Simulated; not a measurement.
Consider the substitution at a C–C bond: `N#CC1C=CCC1` + H–F → `FC1C=CCC1` + `C#N`.

Computed with an electronic-structure code on PBE0-D4/def2-TZVP structures; ΔE is electronic, products minus reactants. CBS: MP2 limit from def2 TZ/QZ plus the TZ coupled-cluster correction, frozen cores. This one scheme is used for every species. Functionals use def2-TZVPP. HSE06 is defined as in plane-wave codes.

Is it downhill or uphill in electronic energy at CCSD(T)/CBS, and by how much? (Estimate.)

The program gave: Uphill: ΔE = +15.3 kcal/mol.

What do these levels give: LDA (SPW92), PBE-D4, r2SCAN-D4, PBE0-D4, r2SCAN0-D4, PBE-QIDH, PBE, r2SCAN0, HSE06, HF/def2-SVP, SCS-MP2/def2-TZVPP, MP2/def2-QZVPP? (Best estimate.)

Computed: LDA (SPW92) 14.5, PBE-D4 14.0, r2SCAN-D4 13.0, PBE0-D4 15.2, r2SCAN0-D4 14.4, PBE-QIDH 16.2, PBE 12.8, r2SCAN0 13.9, HSE06 14.2, HF/def2-SVP 9.9, SCS-MP2/def2-TZVPP 15.6, MP2/def2-QZVPP 18.4 kcal/mol.

Largest T1 diagnostic among the species: 0.014.

The D4 term adds +1.8 kcal/mol with B3LYP and +1.0 kcal/mol with PBE0; it sums over pairs of atoms, weighted by their polarisabilities, and B3LYP, whose exchange is more repulsive, gets the larger term. Leaving LDA and LC-ωPBE aside and taking each functional with its dispersion term where it has one, the values, not all of them listed here, spread over 4.2 kcal/mol, from BLYP-D4 to PBE-QIDH. LDA lies +1.6 kcal/mol from PBE without D4. From BLYP to BHLYP (50 % exact exchange), in def2-TZVPP and without D4, ΔE moves by +2.1 kcal/mol.

B3LYP here is the variant with VWN-RPA as its local correlation; programs differ in this.

Wall times of runs on species here (2 to 14 atoms): BLYP-D4/def2-TZVPP single point (4 runs), 0.15 to 5 s each on 2 to 4 threads, plus one NVIDIA H100 GPU for one of the runs; PBE0-D4/def2-TZVP vibrational analysis (4 runs), 1.2 s to 7.9 min each on 2 to 4 threads, plus one NVIDIA H100 GPU for one of the runs. They ran on AMD EPYC 7571 or AMD EPYC 7R13 (where recorded). Some hosts and some GPUs were shared with other jobs. The program was a development build.
